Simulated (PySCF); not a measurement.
Species: C3H7NO2.
SMILES with atom numbers: `[CH3:1][CH2:2][CH2:3][N+:4](=[O:5])[O-:6]` (hydrogens: H7, H8, H9 on C1; H10, H11 on C2; H12, H13 on C3)

Cartesian coordinates in Å at the PBE0-D3(BJ)/def2-SVP level; atoms count from 1:
```
atom  x, y, z in Å
C1    -1.3927    0.2837    0.5606
C2    -0.4216   -0.7908    0.0991
C3     0.6918   -0.2672   -0.7795
N4     1.5979    0.6881   -0.0563
O5     1.7921    0.4912    1.1209
O6     2.0981    1.5676   -0.7154
H7    -2.2115   -0.1541    1.1496
H8    -1.8418    0.8168   -0.2925
H9    -0.8880    1.0248    1.1988
H10   -0.9517   -1.5642   -0.4811
H11    0.0288   -1.2979    0.9656
H12    0.3360    0.2833   -1.6599
H13    1.3596   -1.0733   -1.1201
```

Computed, not measured: PySCF, PBE0-D3(BJ)/def2-SVP geometry optimisation, gas phase.

Take the most abundant isotopes and a rigid rotor. The values belong to one conformer with, in the numbering `[CH3:1][CH2:2][CH2:3][N+:4](=[O:5])[O-:6]`, C1–C2–C3–N4 64°, C2–C3–N4–O5 34°.

Task: What are A, B and C (MHz)?

Result: Ia = 75.99, Ib = 208.22, Ic = 222.00 u·Å²; 505379 MHz·u·Å²/I gives A = 6651, B = 2427, C = 2276 MHz.

Task: What kind of rotor is it?

Result: A near-prolate asymmetric top: κ = (2 × 2427 − 6651 − 2276)/(6651 − 2276) = -0.93.

Task: What does the inertial defect say?

Result: Not planar: Δ = Ic − Ia − Ib = -62.21 u·Å². For a rigid frame Δ = −2 Σ m c², so Σ m c² = 31.10 u·Å² lies off the ab plane: 9.09 from hydrogen and 22.02 from heavier atoms. The atom farthest from that plane is 1.53 Å away.

Task: Give the other two planar moments, Paa and Pbb, and the rms extents of the mass along the axes.

Result: Paa = Σ m a² = (Ib + Ic − Ia)/2 = 177.12 and Pbb = Σ m b² = (Ia + Ic − Ib)/2 = 44.88 u·Å². With the mass M = 89.05 u, the rms extents √(P/M) along a, b and c are 1.41, 0.71, 0.59 Å.

Task: Which lines would a microwave search look for?

Result: The dipole components are |μa| = 2.87 D, |μb| = 1.85 D, |μc| = 0.99 D. Intensities carry the squares of the components, which stand as 1.00 : 0.42 : 0.12 (a : b : c). Some lines, for components of 0.1 D or more:

| type | branch | J(Ka,Kc) | MHz | lower level (cm⁻¹) |
| --- | --- | --- | --- | --- |
| b | R | 5(2,3) ← 4(3,2) | 2139 | 2.860 |
| c | Q | 1(1,1) ← 1(0,1) | 4224 | 0.157 |
| b | R | 3(0,3) ← 2(1,2) | 10018 | 0.607 |
| b | R | 5(1,4) ← 4(2,3) | 11726 | 2.142 |
| b | Q | 3(3,1) ← 3(2,2) | 21497 | 1.515 |
| b | R | 4(1,4) ← 3(0,3) | 22370 | 0.941 |
| c | R | 2(2,1) ← 1(1,1) | 22379 | 0.298 |
| a | R | 5(1,5) ← 4(1,4) | 23125 | 1.687 |
| a | R | 5(2,4) ← 4(2,3) | 23509 | 2.142 |
| a | R | 5(4,2) ← 4(4,1) | 23527 | 3.863 |
| a | R | 5(2,3) ← 4(2,2) | 23588 | 2.144 |
| b | R | 4(2,3) ← 3(1,2) | 31259 | 1.100 |
| b | R | 4(2,2) ← 3(1,3) | 32222 | 1.070 |
| b | R | 4(4,1) ← 3(3,0) | 48908 | 2.232 |
| c | R | 4(4,1) ← 3(3,1) | 48908 | 2.232 |

No frequency check. Zero-point vibration and centrifugal distortion are left out. A rigid rotor knows nothing of internal rotation, which can split or shift real lines. Quadrupole hyperfine structure (14N) is left out.

Run time: the PBE0-D3(BJ)/def2-SVP geometry optimisation behind this (13 atoms in its input) took 70 s of wall time on one thread of Arm Neoverse V2, with a peak memory of 0.52 GiB. The host was shared with other jobs.
